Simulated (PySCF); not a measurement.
One of the candidates below gave these computed data.

All candidates are C3H4F2S.

* UV, strongest line: among the 10 lowest singlet transitions: S2 at 5.92 eV (209 nm, f = 0.275) [TDDFT CAM-B3LYP/def2-SVPD]
* Dipole: 0.88 D [CAM-B3LYP/def2-SVPD]
* 1H NMR: chemical shifts (computed TMS as zero) by class: 5.73 (1 H), 3.19 (3 H) ppm [GIAO PBE0/pcSseg-1]
* 13C NMR: chemical shifts (computed TMS as zero) by class: 265.4 (1 C), 118.4 (1 C), 35.6 (1 C) ppm [GIAO PBE0/pcSseg-1]
* UV, first state: lowest singlet excitation: 2.45 eV (507 nm, f = 0.000) [TDDFT CAM-B3LYP/def2-SVPD]
* Rotational structure: rotational constants A, B, C: 4.458, 1.901, 1.768 GHz [PBE0-D3(BJ)/def2-SVP]

Gas-phase values; electronic properties from PySCF, density fitting. Levels stand in brackets. The structure is a single PBE0-D3(BJ)/def2-SVP conformer in the gas phase; no vibrational or solvent corrections. Each NMR value is the plain mean over a class of atoms that symmetry, rotation or inversion makes alike.

Question: Which candidate is it?
A. `FCC(=S)CF`
B. `FC1(F)CSC1`
C. `F[C@@H]1C[C@H](F)S1`
D. `CC(=S)C(F)F`

Answer: D. It is `CC(=S)C(F)F`. Numbering: `[CH3:1][C:2](=[S:3])[CH:4]([F:5])[F:6]`. Its formula, C3H4F2S, gives 1 degree of unsaturation: 0 rings and 1 π bond in the structure found. 3 carbons fall into 3 classes; from least to most shielded: thiocarbonyl carbon [C2] (265.4 ppm), CHF2 carbon [C4] (118.4 ppm), methyl carbon [C1] (35.6 ppm). Hydrogen classes from least to most shielded: 1 H on a CHF2 carbon, C4 (5.73 ppm), 3 H on a methyl carbon, C1 (3.19 ppm). S1 is mainly HOMO→LUMO (weight 0.99); the largest Löwdin shares of the orbital it empties are 0.75 on the thiocarbonyl sulfur, 0.12 on the thiocarbonyl carbon and 0.04 on the methyl carbon, of the orbital it fills 0.44 on the thiocarbonyl sulfur, 0.38 on the thiocarbonyl carbon and 0.05 on the methyl carbon. The optimised geometry has point group Cs and is an asymmetric top.

The others, at the same levels:
- `F[C@@H]1C[C@H](F)S1` fails: it has 2 carbon classes against 3; its computed 13C shifts are 86.5 (2 C), 50.0 (1 C) ppm, 1H shifts are 5.42 (2 H), 3.38 (1 H), 3.31 (1 H) ppm and rotational constant A is 4.829 GHz (against 4.458 GHz).
- `FC1(F)CSC1` fails: it has 2 carbon classes against 3; its computed 13C shifts are 120.4 (1 C), 46.0 (2 C) ppm, 1H shifts are 3.58 (4 H) ppm and rotational constant A is 5.435 GHz (against 4.458 GHz).
- `FCC(=S)CF` fails: its computed strongest line among the 10 lowest singlet transitions is S2 at 5.68 eV (218 nm, f = 0.216) (against S2 at 5.92 eV), rotational constant A is 3.891 GHz (against 4.458 GHz) and smallest rotational constant is 1.496 GHz (against 1.768 GHz).

Each candidate is one conformer, not necessarily the lowest. Dipoles, sizes and rotational constants follow the conformer. The torsions of the flexible species, by atom-mapped SMILES:
- `[CH3:1][C:2](=[S:3])[CH:4]([F:5])[F:6]`: C1–C2–C4–F5 -58°
- `[F:1][CH2:2][C:3](=[S:4])[CH2:5][F:6]`: F1–C2–C3–S4 -140°, C2–C3–C5–F6 40°

Wall time of the runs with 10 atoms in the input: PBE0/pcSseg-1 NMR shielding (3 runs), 8.3 to 10 s each; PBE0-D3(BJ)/def2-SVP geometry optimisation (4 runs), 16 to 39 s each; TDDFT CAM-B3LYP/def2-SVPD (2 runs), 56 s each. They ran on one thread (processor not recorded). The times give a sense of scale, and aren't a controlled comparison.
